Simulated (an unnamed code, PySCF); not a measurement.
System: C3H5O, net charge 0, doublet state. It need not be the lowest isomer of its formula. 
Structure (B3LYP-D3(BJ)/def2-TZVP (unnamed code) minimum search):
SMILES: [CH2]CC=O
```xyz
9

C     -1.5629     0.0749    -0.0292
C     -0.3597    -0.4411    -0.7157
C      0.9559    -0.0973    -0.0618
O      1.0792     0.5467     0.9459
H     -1.4634     0.6541     0.8760
H     -2.5460    -0.1246    -0.4290
H     -0.2923    -0.0903    -1.7590
H     -0.3792    -1.5384    -0.8230
H      1.8474    -0.4935    -0.5920
```
Charge 0, spin multiplicity 2.


Quantity: enthalpy of formation at 298 K (from the atomisation energy, B3LYP-D3(BJ)/def2-TZVP harmonic zero-point and thermal terms from PySCF, and the atoms' enthalpies of formation in the G2/97 table; no spin-orbit terms, and no core term in the frozen-core levels), in kJ/mol. Correlated levels leave the core frozen unless marked. UHF or UKS for open shells. No spin-orbit coupling. No relativistic terms. The coupled-cluster limit lacks core correlation, which all-electron functionals hold. Basis-set limits of correlation are two-point, X^-3; Hartree-Fock from the larger set. The bracket is a focal-point correction in the basis named.

```json
[
 {"level": "HF/cc-pVTZ", "program": "unnamed code", "enthalpy of formation at 298 K (kJ/mol)": "989.7"},
 {"level": "HF-D3(BJ)/def2-TZVPD", "program": "PySCF + dftd3", "enthalpy of formation at 298 K (kJ/mol)": "872.5"}
]
```

Task: Estimate the value at RI-MP2/CBS(aug-cc-pVTZ,aug-cc-pVQZ)+[CCSD(T)-MP2]/aug-cc-pVTZ as computed with the unnamed code.

Result: 25.9 kJ/mol, so HF-D3(BJ)/def2-TZVPD differs from it by 846.6 kJ/mol.
